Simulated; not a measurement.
# C2H6O2: harmonic frequencies at the relaxed geometry

At which frequencies does C2H6O2 vibrate? Aim: harmonic frequencies at the relaxed geometry, for C2H6O2, run from a script. SMILES: OCCO.

All numbers are computed with an electronic-structure code through its Python package. Level of theory: B3LYP/def2-SVP.

## (1) Starting point

Bond lengths: O1–C2 1.429 Å, C2–C3 1.524 Å, C3–O4 1.427 Å, O1–H5 0.973 Å, C2–H6 1.094 Å, C2–H7 1.094 Å, C3–H8 1.093 Å, C3–H9 1.094 Å, O4–H10 0.978 Å. Angles: O1–C2–C3 108.6°, O1–C2–H6 107.7°, O1–C2–H7 109.0°, C3–C2–H6 110.6°, C3–C2–H7 111.0°, H6–C2–H7 109.9°, C2–O1–H5 106.7°, C2–C3–O4 109.4°, C2–C3–H8 111.2°, C2–C3–H9 110.9°, O4–C3–H8 108.6°, O4–C3–H9 107.5°, H8–C3–H9 109.2°, C3–O4–H10 104.7°.

The script holds or builds the structure itself.

## (2) The code

freq_c2h6o2.py

```python
import dft
import numpy as np

BASIS = "def2-SVP"
XC = "B3LYP"

system = (
    dft.Crystal.molecule()
    .atom("O", [1.2939, -0.7009, 0.1838])
    .atom("C", [0.5323, 0.4795, -0.0774])
    .atom("C", [-0.9094, 0.0743, -0.3576])
    .atom("O", [-1.431, -0.6272, 0.7698])
    .atom("H", [2.2035, -0.4108, 0.3737])
    .atom("H", [0.588, 1.1151, 0.8117])
    .atom("H", [0.9659, 1.0014, -0.935])
    .atom("H", [-1.5361, 0.9503, -0.5448])
    .atom("H", [-0.9654, -0.5982, -1.2192])
    .atom("H", [-0.7417, -1.2835, 0.995])
)

model = system.calculation().basis(gaussian=BASIS).functional(XC)
symbols = [site.symbol for site in system.cartesian_sites]
start = np.array([site.position_ang for site in system.cartesian_sites], dtype=float)
data = model.relax(force_tolerance=0.003).run().report
end = np.array(data["positions_ang"])

print("final positions (A) and the move of each atom")
for symbol, xyz, old in zip(symbols, end, start):
    print(f"{symbol:2s} {xyz[0]:10.5f} {xyz[1]:10.5f} {xyz[2]:10.5f}   {np.linalg.norm(xyz - old):7.4f}")

minimum = dft.Crystal.molecule()
for symbol, place in zip(symbols, end):
    minimum = minimum.atom(symbol, place.tolist())
vibrating = (
    minimum.calculation()
    .basis(gaussian=BASIS)
    .functional(XC)
    .phonons(temperatures=(200, 600, 100))
)
vib = vibrating.run().report["vibrations"]
sums = vib["harmonic_sums"]
modes = [m["omega_inv_cm"] for m in sums["modes_at_gamma"] if m["rigid_motion"] == "no"]
for number, w in enumerate(modes, start=1):
    print(f"mode {number:2d} {w:9.1f} 1/cm {w / 8065.544 * 1000:8.2f} meV")
print("imaginary modes:", sum(w < 0 for w in modes), " zero-point energy:", round(sums["zero_point_energy_ev"], 4), "eV")
print("T (K)   F_vib (eV)   S_vib (meV/K)   C_vib (meV/K)")
for row in zip(sums["temperatures_k"], sums["vibrational_free_energy_ev"], vib["entropy_ev_per_k"], vib["heat_capacity_ev_per_k"]):
    print(f"{row[0]:6.1f} {row[1]:11.4f} {1000 * row[2]:13.4f} {1000 * row[3]:15.4f}")
```

## (3) What the engine is handed

The engine receives this input (first run):

```yaml
crystal:
  periodic: [false, false, false]
  atoms:
    - { symbol: O, position_ang: [1.2939, -0.7009, 0.1838] }
    - { symbol: C, position_ang: [0.5323, 0.4795, -0.0774] }
    - { symbol: C, position_ang: [-0.9094, 0.0743, -0.3576] }
    - { symbol: O, position_ang: [-1.431, -0.6272, 0.7698] }
    - { symbol: H, position_ang: [2.2035, -0.4108, 0.3737] }
    - { symbol: H, position_ang: [0.588, 1.1151, 0.8117] }
    - { symbol: H, position_ang: [0.9659, 1.0014, -0.935] }
    - { symbol: H, position_ang: [-1.5361, 0.9503, -0.5448] }
    - { symbol: H, position_ang: [-0.9654, -0.5982, -1.2192] }
    - { symbol: H, position_ang: [-0.7417, -1.2835, 0.995] }
basis:
  gaussian:
    orbitals: def2-SVP
hamiltonian:
  xc: b3lyp
relax:
  f_tol: 0.003
```

## (4) Running it

Command:

```
python freq_c2h6o2.py
```

Output:

```text
final positions (A) and the move of each atom
O     1.28307   -0.70485    0.13658    0.0486
C     0.54482    0.48315   -0.10654    0.0319
C    -0.89576    0.05516   -0.33140    0.0352
O    -1.39707   -0.64244    0.78202    0.0391
H     2.14637   -0.47264    0.49848    0.1505
H     0.58788    1.16592    0.76447    0.0694
H     0.92375    1.03149   -0.99293    0.0777
H    -1.52859    0.94384   -0.49086    0.0548
H    -0.94306   -0.55647   -1.25728    0.0608
H    -0.72140   -1.30315    0.99747    0.0284
mode  1     176.8 1/cm    21.92 meV
mode  2     277.0 1/cm    34.34 meV
mode  3     333.3 1/cm    41.32 meV
mode  4     484.2 1/cm    60.03 meV
mode  5     539.7 1/cm    66.91 meV
mode  6     888.8 1/cm   110.20 meV
mode  7     902.4 1/cm   111.89 meV
mode  8    1079.3 1/cm   133.82 meV
mode  9    1094.9 1/cm   135.75 meV
mode 10    1137.6 1/cm   141.04 meV
mode 11    1178.4 1/cm   146.11 meV
mode 12    1258.9 1/cm   156.08 meV
mode 13    1286.0 1/cm   159.44 meV
mode 14    1380.1 1/cm   171.10 meV
mode 15    1417.5 1/cm   175.75 meV
mode 16    1450.9 1/cm   179.89 meV
mode 17    1482.7 1/cm   183.83 meV
mode 18    1493.4 1/cm   185.16 meV
mode 19    2967.4 1/cm   367.91 meV
mode 20    2976.3 1/cm   369.02 meV
mode 21    3025.6 1/cm   375.13 meV
mode 22    3081.3 1/cm   382.03 meV
mode 23    3774.1 1/cm   467.93 meV
mode 24    3841.6 1/cm   476.29 meV
imaginary modes: 0  zero-point energy: 2.3265 eV
T (K)   F_vib (eV)   S_vib (meV/K)   C_vib (meV/K)
 200.0      2.3156        0.1641          0.2761
 300.0      2.2921        0.3096          0.4585
 400.0      2.2533        0.4684          0.6546
 500.0      2.1982        0.6343          0.8342
 600.0      2.1264        0.8002          0.9865
```

It took 2.6 min on 1 thread of Arm Neoverse V1, shared host; peak memory 0.24 GiB.

## (5) Inputs of later runs

The engine's inputs for the other runs:

Run 2, against run 1:

```diff
@@ -4,10 +4,10 @@
-    - { symbol: O, position_ang: [1.2939, -0.7009, 0.1838] }
-    - { symbol: C, position_ang: [0.5323, 0.4795, -0.0774] }
-    - { symbol: C, position_ang: [-0.9094, 0.0743, -0.3576] }
-    - { symbol: O, position_ang: [-1.431, -0.6272, 0.7698] }
-    - { symbol: H, position_ang: [2.2035, -0.4108, 0.3737] }
-    - { symbol: H, position_ang: [0.588, 1.1151, 0.8117] }
-    - { symbol: H, position_ang: [0.9659, 1.0014, -0.935] }
-    - { symbol: H, position_ang: [-1.5361, 0.9503, -0.5448] }
-    - { symbol: H, position_ang: [-0.9654, -0.5982, -1.2192] }
-    - { symbol: H, position_ang: [-0.7417, -1.2835, 0.995] }
+    - { symbol: O, position_ang: [1.2830729927813296, -0.7048495920797412, 0.13658216852582242] }
+    - { symbol: C, position_ang: [0.544824733870086, 0.48315463696543437, -0.1065392102034842] }
+    - { symbol: C, position_ang: [-0.8957646773532913, 0.05515573268670475, -0.33140207237741476] }
+    - { symbol: O, position_ang: [-1.397072007239062, -0.6424382782275302, 0.7820210807074534] }
+    - { symbol: H, position_ang: [2.1463681582077787, -0.4726422566195474, 0.49847875107455025] }
+    - { symbol: H, position_ang: [0.5878804659444292, 1.1659155570562176, 0.7644704538201645] }
+    - { symbol: H, position_ang: [0.9237500606379517, 1.0314876785410385, -0.9929289777754711] }
+    - { symbol: H, position_ang: [-1.5285949615598353, 0.943837184993904, -0.49086395897817486] }
+    - { symbol: H, position_ang: [-0.9430638230122655, -0.5564678836926101, -1.2572848729474155] }
+    - { symbol: H, position_ang: [-0.7214009422771211, -1.3031527796238702, 0.9974666381539699] }
@@ -19,2 +19,5 @@
-relax:
-  f_tol: 0.003
+phonons:
+  temperatures:
+    t_min: 200.0
+    t_max: 600.0
+    t_step: 100.0
```

Lines on the test bed's own set-up are left out of the output.

## (6) What each run gave

The 2 runs, in the order started:

```
run  kind of run  energy from run 2 (eV)  SCF cycles in all  CPU time (s)
  1   relaxation                  0.0000                 72            28
  2      phonons                  0.0000                375           130
```

## (7) How the relaxation of run 1 went

Relaxation path:

| step | E - E(step 1) (eV) | largest force component (eV/Å) |
| --- | --- | --- |
| 1 | 0.0000 | 1.1243 |
| 2 | -0.0670 | 0.4942 |
| 3 | -0.0764 | 0.2170 |
| 4 | -0.0782 | 0.1250 |
| 5 | -0.0797 | 0.0829 |
| 6 | -0.0799 | 0.0229 |
| 7 | -0.0799 | 0.0098 |
| 8 | -0.0800 | 0.0090 |
| 9 | -0.0800 | 0.0023 |

Step 1 is the start.

Before: Bond lengths: O1–C2 1.429 Å, C2–C3 1.524 Å, C3–O4 1.427 Å, O1–H5 0.973 Å, C2–H6 1.094 Å, C2–H7 1.094 Å, C3–H8 1.093 Å, C3–H9 1.094 Å, O4–H10 0.978 Å. Angles: O1–C2–C3 108.6°, O1–C2–H6 107.7°, O1–C2–H7 109.0°, C3–C2–H6 110.6°, C3–C2–H7 111.0°, H6–C2–H7 109.9°, C2–O1–H5 106.7°, C2–C3–O4 109.4°, C2–C3–H8 111.2°, C2–C3–H9 110.9°, O4–C3–H8 108.6°, O4–C3–H9 107.5°, H8–C3–H9 109.2°, C3–O4–H10 104.7°.

After: Bond lengths: O1–C2 1.420 Å, C2–C3 1.520 Å, C3–O4 1.406 Å, O1–H5 0.964 Å, C2–H6 1.108 Å, C2–H7 1.109 Å, C3–H8 1.103 Å, C3–H9 1.111 Å, O4–H10 0.969 Å. Angles: O1–C2–C3 106.4°, O1–C2–H6 111.2°, O1–C2–H7 111.9°, C3–C2–H6 109.1°, C3–C2–H7 110.2°, H6–C2–H7 108.1°, C2–O1–H5 109.2°, C2–C3–O4 111.1°, C2–C3–H8 109.8°, C2–C3–H9 108.6°, O4–C3–H8 108.0°, O4–C3–H9 111.8°, H8–C3–H9 107.4°, C3–O4–H10 105.4°.

## (8) Harmonic frequencies

Frequencies (cm⁻¹; negative: imaginary): 177, 277, 333, 484, 540, 889, 902, 1079, 1095, 1138, 1178, 1259, 1286, 1380, 1417, 1451, 1483, 1493, 2967, 2976, 3026, 3081, 3774, 3842.

## (9) Summary of results

| quantity | value |
| --- | --- |
| runs compared | 2 |
| moves of the relaxation of run 1 | 8 |
| energy gained in run 1 | 0.080 eV |
| last largest force component of run 1 | 0.0023 eV/Å |
| highest frequency | 3842 cm⁻¹ |
| imaginary modes | 0 |
| zero-point energy | 2.326 eV |

What this shows: In CPU time, run 2 (phonons) cost about 4.6 times as much as run 1 (relaxation). Run 1: After 8 moves the largest shift is 0.151 Å, of atom 5 (H). All frequencies are real, so the geometry is a minimum. The values are harmonic; measured fundamentals also hold anharmonic shifts, mostly downward for stretches. The frequencies are harmonic and unscaled, in a modest basis. The result belongs to the one conformer reached from this start, and soft torsions count as harmonic oscillators. b3lyp holds the VWN-RPA fit, as in Gaussian; the form of ORCA and Turbomole is b3lyp5.
